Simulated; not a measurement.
in.yaml

```yaml
crystal:
  periodic: [false, false, false]
  atoms:
    - {symbol: Ge, position_ang: [-0.005699, -0.037552, 0.714556]}
    - {symbol: O, position_ang: [-0.006532, 0.064115, -1.185585]}
    - {symbol: N, position_ang: [0.041432, 0.011236, -2.398561]}
    - {symbol: H, position_ang: [-0.061345, 1.532447, 0.654033]}
basis:
  gaussian: {orbitals: cc-pVDZ}
magnetization: {spin_polarized: false}
correlation: {method: bccd_t, electrons: outside_noble_gas}
```

```sh
$ dft run in.yaml --threads 1 --pin off --events-out ev --progress --plain --max-ram 2393MiB
```

Output:

```
640 factors; integrals over basis functions are off by at most 1.1e-3 eV
mean field evaluation 1: about -60001.2946 eV, gradient 1.4e1 eV
mean field evaluation 2: about -60001.3541 eV, gradient 1.5e1 eV
mean field evaluation 4: about -60002.4711 eV, gradient 4.2e0 eV
mean field evaluation 8: about -60002.5665 eV, gradient 6.5e-1 eV
mean field evaluation 16: about -60001.2930 eV, gradient 1.4e1 eV
mean field evaluation 32: about -60000.5262 eV, gradient 1.8e1 eV
mean field evaluation 64: about -60001.6862 eV, gradient 8.2e-4 eV
mean field -60002.57286848 eV, -2205.0538817121 hartree, gradient 8.3e-6 eV, S^2 0.000000; 5 other end points of the search recorded, 0 dependent functions left out; unrestricted orbitals would lower it
mean field evaluation 96: about -60002.6898 eV, gradient 1.2e1 eV
determinant -60002.57286848 eV, -2205.0538817121 hartree, with singles and doubles -60014.86363279 eV, -2205.5055589692 hartree
determinant -60001.68616438 eV, -2205.0212959373 hartree, with singles and doubles -60012.99338257 eV, -2205.4368285414 hartree
mean field evaluation 128: about -60002.6145 eV, gradient 1.2e0 eV
mean field evaluation 160: about -60002.5714 eV, gradient 3.5e-1 eV
...
cycle   9  -12.21563730 eV  change    4.8e-4 eV  update   5.7e-4
cycle  10  -12.21562508 eV  change    1.2e-5 eV  update   2.9e-4
cycle  11  -12.21549750 eV  change    1.3e-4 eV  update   2.0e-4
cycle  12  -12.21564379 eV  change   -1.5e-4 eV  update   1.6e-4
cycle  13  -12.21557525 eV  change    6.9e-5 eV  update   1.4e-4
cycle  14  -12.21565336 eV  change   -7.8e-5 eV  update   1.2e-4
cycle  15  -12.21562778 eV  change    2.6e-5 eV  update   8.8e-5
cycle  16  -12.21559934 eV  change    2.8e-5 eV  update   5.3e-5
cycle  17  -12.21562356 eV  change   -2.4e-5 eV  update   2.6e-5
cycle  18  -12.21561994 eV  change    3.6e-6 eV  update   1.4e-5
perturbative correction -0.84690375 eV, -0.0311231387 hartree
WARN: the results are in doubt because among natural orbitals full CI differs from the method by -0.095 eV
Total energy: -60015.63539217 eV, -2205.5339206036 hartree
In doubt: among natural orbitals full CI differs from the method by -0.095 eV
```

Ran on 1 thread of Intel Xeon Platinum 8488C, shared host: 10 s wall, 0.16 GiB peak host memory.
